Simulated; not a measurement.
# Relaxing Al3Si

Method: DFT PBE, scalar-relativistic, plane waves, PAW. Cutoff 420 eV, Γ-centred k mesh, Gaussian smearing, no spin polarisation in the final step.

Al3Si was placed on the Li3N structure type (P6/mmm, No. 191), with Si in place of N, Al in place of Li, at a guessed volume.

```
CELL_PARAMETERS angstrom
4.09565 0.00000 0.00000
-2.04782 3.54694 0.00000
0.00000 0.00000 4.32253
ATOMIC_POSITIONS crystal
Al 0.00000 0.00000 0.50000
Al 0.33333 0.66667 0.00000
Al 0.66667 0.33333 0.00000
Si 0.00000 0.00000 0.00000
```

Steps on the 6×6×4 mesh (4 atoms). 7 of 7 steps are shown, and the free energy counts from the last. Trial steps that were taken back and renewals of the plane-wave basis can be among the rows.

| step | ΔF (meV/atom) | V (Å³/atom) | P (GPa) |
| --- | --- | --- | --- |
| 1 | 602.0 | 15.70 | 38.30 |
| 2 | 206.4 | 18.07 | 17.35 |
| 3 | 44.1 | 20.40 | 5.41 |
| 4 | 15.6 | 21.66 | 1.53 |
| 5 | 10.1 | 22.54 | -0.46 |
| 6 | 9.8 | 22.36 | -0.06 |
| 7 | 0.0 | 22.36 | 0.32 |

Steps on the 12×12×10 mesh (4 atoms). 4 of 8 steps are shown, and the free energy counts from the last.

```tsv
step	ΔF (meV/atom)	V (Å³/atom)	P (GPa)
1	25.4	22.36	0.09
2	8.8	22.16	0.51
3	0.3	22.50	0.00
8	0.0	22.54	-0.01
```

A final relaxation ran on a 12×12×10 mesh. The relaxed crystal, P6/mmm (No. 191):

Space group P6/mmm (No. 191). a = 4.574 Å, b = 4.574 Å, c = 4.975 Å, α = 90.00°, β = 90.00°, γ = 120.00°
| atom | site | symmetry | x | y | z |
| --- | --- | --- | --- | --- | --- |
| Al | 1b | 6/mmm | 0.0000 | 0.0000 | 0.5000 |
| Al | 2c | -6m2 | 0.3333 | 0.6667 | 0.0000 |
| Si | 1a | 6/mmm | 0.0000 | 0.0000 | 0.0000 |

For Al3Si, the volume per atom is 22.54 Å³ and the density is 2.01 g/cm³. The energy over the elements is 0.57 eV/atom and the gap on the 12×12×10 mesh is 0 eV (a metal).

Energies over the elements count from the elements' standard structures at the same level, with no empirical corrections.

The final run used a 12×12×10 mesh on its 4-atom cell and 0.10 eV smearing. For metals, differences of a few meV/atom aren't resolved.

A structure relaxed within its symmetry needn't be a true minimum.

Cost: 3 runs of about 1.2 core-minutes in all, on Arm Neoverse V1 (shared hosts).